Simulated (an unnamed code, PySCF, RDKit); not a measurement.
Pair of molecules: H2O (SMILES O) (first 3 atoms) with H2O (SMILES O); geometry from B3LYP-D3(BJ)/def2-TZVP, rigid monomers moved along the line of their centres of mass till O1···H5 is 2.70 Å.
(charge 0, multiplicity 1):
```xyz
6

O     -0.092     0.246     0.605
H      0.778     0.273     0.192
H     -0.551    -0.498     0.199
O      0.352    -0.507     4.167
H      0.191    -0.231     3.251
H     -0.044     0.178     4.714
```

Monomers are frozen at their geometry in the pair; levels with a basis set take the counterpoise correction. Rows marked so take none. RDKit's UFF carries no charges.

Correlated levels freeze the cores. Rows in 6-31G* carry no dispersion term and start afresh at each structure (6-31G* with six Cartesian d functions). MP2/6-31G* freezes PySCF's default core.

Run with the unnamed code; PySCF for 6-31G* rows, the dispersion terms; RDKit for the force fields. Values without a source in brackets are computed.

| level | interaction energy (kcal/mol) |
|---|---|
| MMFF94 | -3.00 |
| UFF | -0.11 |
| B3LYP/6-31G* (no counterpoise) | -4.31 |
| B3LYP-D4/def2-TZVPPD | … |
| PBE0/def2-TZVPPD | -2.81 |
| PBE0-D3(BJ)/def2-TZVPPD | -3.02 |
| MP2/6-31G* (no counterpoise) | … |
| SCS-MP2/aug-cc-pVQZ | -2.75 |
| CCSD/aug-cc-pVDZ | -2.76 |

**Question.** Some entries are withheld; supply them.

**Answer.** 
- B3LYP-D4/def2-TZVPPD, interaction energy (kcal/mol): -2.88
- MP2/6-31G* (no counterpoise), interaction energy (kcal/mol): -4.42
